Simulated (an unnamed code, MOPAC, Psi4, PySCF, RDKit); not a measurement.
Noncovalent pair: HCl (SMILES Cl) (first 2 atoms) with HCl (SMILES Cl); geometry from B3LYP-D3(BJ)/def2-TZVP, rigid monomers moved along the line of their centres of mass till Cl1···H4 is 2.24 Å.
(charge 0, multiplicity 1):
```xyz
4

Cl     0.1615     0.4701     0.0703
H     -0.6097    -0.4458    -0.3928
Cl    -0.6369    -0.8900     3.1936
H     -0.2174    -0.2446     2.1607
```

```
level                                                                 interaction energy (meV)  minus MP2/CBS(aug-cc-pV(T+d)Z, aug-cc-pV(Q+d)Z) + ΔCCSD(T)/aug-cc-pV(T+d)Z  cost
--------------------------------------------------------------------  ------------------------  --------------------------------------------------------------------------  ----
UFF                                                                                      484.8                                                                       541.5     -
AM1                                                                                      -47.2                                                                         9.5     -
PM3                                                                                      -75.8                                                                       -19.1     -
HF/STO-3G (no counterpoise)                                                              -42.0                                                                        14.7     -
HF/3-21G (no counterpoise)                                                                -2.5                                                                        54.2     -
HF/6-31G*                                                                                 78.6                                                                       135.3     -
HF/aug-cc-pV(T+d)Z                                                                        67.4                                                                       124.2     -
HF/aug-cc-pV(Q+d)Z                                                                        67.7                                                                       124.5     -
r2SCAN/def2-TZVPPD                                                                       -68.0                                                                       -11.3    ×2
r2SCAN-D4/def2-TZVPPD                                                                    -76.0                                                                       -19.2    ×2
B3LYP/6-31G* (no counterpoise)                                                           -32.6                                                                        24.2     -
B3LYP/LANL2DZ (no counterpoise)                                                          -48.1                                                                         8.7     -
B3LYP-D3(BJ)/def2-TZVPPD                                                                 -74.8                                                                       -18.0    ×1
M06-2X/6-31G* (no counterpoise)                                                          -55.9                                                                         0.9     -
wB97X-V/def2-TZVPPD                                                                      -52.0                                                                         4.7    ×3
MP2/aug-cc-pV(Q+d)Z                                                                      -71.7                                                                       -14.9    ×2
SCS-MP2/aug-cc-pV(D+d)Z                                                                    2.4                                                                        59.1     -
CCSD(T)/aug-cc-pV(T+d)Z                                                                  -40.5                                                                        16.2   ×20
MP2/CBS(aug-cc-pV(T+d)Z, aug-cc-pV(Q+d)Z) + ΔCCSD(T)/aug-cc-pV(T+d)Z                     -56.8                                                                         0.0   ×20
SAPT0/jun-cc-pV(D+d)Z                                                                     -3.9                                                                        52.9     -
```

 The comparison column counts from a level with limits of its own.

The rows run from -76.0 (r2SCAN-D4/def2-TZVPPD) to 484.8 meV (UFF). The dispersion term adds -8.0 in r2SCAN-D4.

Interaction energies are E(AB) − E(A) − E(B) at the monomers' geometry in the complex; basis-set methods are counterpoise corrected. Rows marked so take none. RDKit's UFF carries no charges.

Frozen-core correlation. CBS(a, b) extrapolates the correlation energy as X⁻³ and adds the Hartree–Fock energy of set b. Rows in 3-21G, 6-31G*, LANL2DZ, STO-3G carry no dispersion term and start afresh at each structure (6-31G* with six Cartesian d functions). LANL2DZ brings its own core potentials from Na on. The state reached by AM1, PM3 isn't checked.

Codes used: unnamed code (Gaussian orbitals); MOPAC for AM1, PM3 (differences of heats of formation); Psi4 for SAPT; PySCF for 3-21G rows, 6-31G* rows, LANL2DZ rows, STO-3G rows, the dispersion terms; RDKit for the force fields. Values without a source in brackets are computed.

Costs are rough ratios of core time to PBE/def2-TZVPPD (about 2.5 s over the structures, on one shared machine); a dash marks a level with no comparable run of its own.

The unnamed code is an electronic-structure program.
